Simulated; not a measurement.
Input (BHLYP/def2-TZVPD):

Input:
```yaml
crystal:
  periodic: [false, false, false]
  atoms:
    - {symbol: O, position_ang: [-0.02442974, 0.65299425, 0.02901803]}
    - {symbol: O, position_ang: [0.02442974, -0.65299425, -0.02901803]}
    - {symbol: H, position_ang: [0.92959641, 0.94278890, -0.02174973]}
    - {symbol: H, position_ang: [-0.92959641, -0.94278890, 0.02174973]}
basis:
  gaussian:
    orbitals: def2-TZVPD
hamiltonian:
  xc: {name: BHLYP}
total_charge: 1
magnetization: {spin_polarized: true, initial_magnetization: 1}
output: {forces: true}
```

Output:

```
Functional definition: BHLYP
integrals: 0.02 GiB planned
516 factors; their error is unknown
mean field: 0.26 GiB planned
mean field evaluation 1: about -4109.3117 eV, gradient 3.4e1 eV
mean field evaluation 2: about -4110.9360 eV, gradient 2.6e1 eV
mean field evaluation 4: about -4112.9985 eV, gradient 3.3e-1 eV
mean field evaluation 8: about -4113.0291 eV, gradient 7.1e-3 eV
mean field -4113.02908470 eV, -151.1510309513 hartree, gradient 2.7e-5 eV, S^2 0.758719; 0 other end points of the search recorded, 0 dependent functions left out
the calculation of the forces begins
reference -4113.02918145 eV, -151.1510345072 hartree; 9, 8 occupied and 89, 90 virtual orbitals, 516 factors
Total energy: -4113.02918145 eV, -151.1510345072 hartree
Atom 0 at    -0.024430     0.652994     0.029018 Å, force     0.627170    -1.564370    -0.107028 eV/Å
Atom 1 at     0.024430    -0.652994    -0.029018 Å, force    -0.627170     1.564370     0.107028 eV/Å
Atom 2 at     0.929596     0.942789    -0.021750 Å, force    -0.528720    -0.136779     0.029135 eV/Å
Atom 3 at    -0.929596    -0.942789     0.021750 Å, force     0.528720     0.136779    -0.029135 eV/Å
Dipole moment:    -0.000000    -0.000000     0.000000 e Å
```
